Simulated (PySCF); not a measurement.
Screening by computed properties: pick the candidate that meets the target.

Species are written as SMILES; each is one conformer at its optimised geometry, gas phase (atoms past krypton carry core potentials, spin–orbit coupling is left out). Electronic properties by PySCF.

The conformers computed, where there is a choice (atom-mapped SMILES and torsion angles):
- `[CH3:1][N:2]([CH3:3])[C:4](=[O:5])[GeH2:6][O:7][SiH3:8]`: C1–N2–C4–O5 -179°, N2–C4–Ge6–O7 4°, C4–Ge6–O7–Si8 112°
- `[N:1]#[C:2][GeH2:3][GeH2:4][SiH3:5]`: C2–Ge3–Ge4–Si5 -39°
- `[CH3:1][N:2]([CH:3]=[O:4])[GeH2:5][AsH2:6]`: C1–N2–C3–O4 -179°, C1–N2–Ge5–As6 127°, H–As6–Ge5–N2 -28°, H–As6–Ge5–N2 -119°
- `[CH3:1][N:2]([C:3](=[O:4])[C:5]([F:6])([F:7])[F:8])[C:9](=[O:10])[C:11]([F:12])([F:13])[F:14]`: C1–N2–C3–O4 10°, N2–C3–C5–F6 -89°, C1–N2–C9–O10 -157°, N2–C9–C11–F12 -67°
- `[CH3:1][C:2](=[O:3])[N:4]([CH3:5])[CH3:6]`: C1–C2–N4–C5 1°

Question: Wanted: dipole moment above 3.9 D (CAM-B3LYP/def2-SVPD) and lowest triplet excitation (Tamm–Dancoff) above 5.1 eV (TDA CAM-B3LYP/def2-SVPD), at PBE0-D3(BJ)/def2-SVP geometries. Which candidate meets both?
A. `[H][Ru]([H])(<-[C-]#[O+])(<-[C-]#[O+])(<-[C-]#[O+])<-[C-]#[O+]`
B. `C[N](C=O)[GeH2][AsH2]`
C. `[SiH3][GeH2][GeH2][C]#N`
D. `CN(C)[C](=O)[GeH2][O][SiH3]`
E. `CN(C(=O)C(F)(F)F)C(=O)C(F)(F)F`

Answer: C. Computed values:
| species | dipole moment | lowest triplet excitation (Tamm–Dancoff) |
| --- | --- | --- |
| [H][Ru]([H])(<-[C-]#[O+])(<-[C-]#[O+])(<-[C-]#[O+])<-[C-]#[O+] | 0.80 D | 5.30 eV |
| CN(C)[C](=O)[GeH2][O][SiH3] | 2.89 D | 4.54 eV |
| CN(C(=O)C(F)(F)F)C(=O)C(F)(F)F | 3.26 D | 4.27 eV |
| C[N](C=O)[GeH2][AsH2] | 3.76 D | 4.98 eV |
| [SiH3][GeH2][GeH2][C]#N | 3.97 D | 5.79 eV |

Question: Wanted: static isotropic polarisability above 107 au (CAM-B3LYP/def2-SVPD) and smallest rotational constant below 1.5 GHz (PBE0-D3(BJ)/def2-SVP), at PBE0-D3(BJ)/def2-SVP geometries. Which candidate meets both?
A. `[H][Ru]([H])(<-[C-]#[O+])(<-[C-]#[O+])(<-[C-]#[O+])<-[C-]#[O+]`
B. `CN(C(=O)C(F)(F)F)C(=O)C(F)(F)F`
C. `CN(C)[C](=O)[GeH2][O][SiH3]`
D. `ClC1C(C=C(C(=O)C=1)Cl)=O`
E. `CC(=O)N(C)C`

Answer: C. Computed values:
```
                                                       species  static isotropic polarisability  smallest rotational constant
                                                   CC(=O)N(C)C                          62.4 au                     2.107 GHz
                                CN(C(=O)C(F)(F)F)C(=O)C(F)(F)F                          77.7 au                     0.392 GHz
[H][Ru]([H])(<-[C-]#[O+])(<-[C-]#[O+])(<-[C-]#[O+])<-[C-]#[O+]                          96.1 au                     0.827 GHz
                                      ClC1C(C=C(C(=O)C=1)Cl)=O                         105.2 au                     0.469 GHz
                                   CN(C)[C](=O)[GeH2][O][SiH3]                         109.3 au                     0.552 GHz
```

Question: Wanted: lowest singlet excitation between 4 eV and 6 eV (TDDFT CAM-B3LYP/def2-SVPD) and electronic spatial extent ⟨r²⟩ about the centre of nuclear charge above 2060 bohr² (CAM-B3LYP/def2-SVPD), at PBE0-D3(BJ)/def2-SVP geometries. Which candidate meets both?
A. `C1(C(C=C(Cl)C(C=1)=O)=O)Cl`
B. `N#[C][GeH2][GeH2][SiH3]`
C. `CN(C)[C](=O)[GeH2][O][SiH3]`
D. `CN(C(=O)C(F)(F)F)C(=O)C(F)(F)F`

Answer: D. Computed values:
```csv
species,lowest singlet excitation,electronic spatial extent ⟨r²⟩ about the centre of nuclear charge
C1(C(C=C(Cl)C(C=1)=O)=O)Cl,3.08 eV,2076 bohr²
CN(C(=O)C(F)(F)F)C(=O)C(F)(F)F,4.80 eV,2618 bohr²
CN(C)[C](=O)[GeH2][O][SiH3],5.12 eV,2037 bohr²
N#[C][GeH2][GeH2][SiH3],6.78 eV,1458 bohr²
```

Wall times with 11 to 19 atoms in the input: TDDFT CAM-B3LYP/def2-SVPD (7 runs), 51 s to 5.6 min each; PBE0-D3(BJ)/def2-SVP geometry optimisation (5 runs), 69 s to 7.9 min each. They ran on 1 to 2 threads of various AMD EPYC, Arm Neoverse and Intel Xeon processors (where recorded). The times give a sense of scale, and aren't a controlled comparison. Some hosts were shared with other jobs, which can slow a run.
